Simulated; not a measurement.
Molecule: NO$_{2}$, net charge 0, doublet state. It need not be the lowest isomer of its formula. SMILES: [O][N][O]
Geometry: optimised at B3LYP-D3(BJ)/def2-TZVP.

Computed values are from the program. Correlated levels leave the core frozen unless marked. Open shells are spin-unrestricted. Spin-orbit coupling is left out. Non-relativistic. CBS(X,Y): correlation extrapolated as X^-3; Hartree-Fock from the larger set. The bracket is a focal-point correction in the basis named.

Problem. What is the T1 diagnostic at CCSD/cc-pVQZ?

Solution. 0.024.

Problem. What is the dipole moment at CCSD(T)/aug-cc-pVDZ?

Solution. 0.34 D.

Problem. What is the total energy at CCSD(T)/CBS(cc-pVTZ,cc-pVQZ)?

Solution. -204.8965 Eh.

Problem. What is the vertical electron affinity (to the singlet; negative means unbound) at RI-MP2/CBS(aug-cc-pVTZ,aug-cc-pVQZ)+[CCSD(T)-MP2]/aug-cc-pVTZ?

Solution. 1.42 eV.

Problem. What is the atomisation energy De at CCSD(T)/CBS(cc-pVTZ,cc-pVQZ)?

Solution. 942.2 kJ/mol.
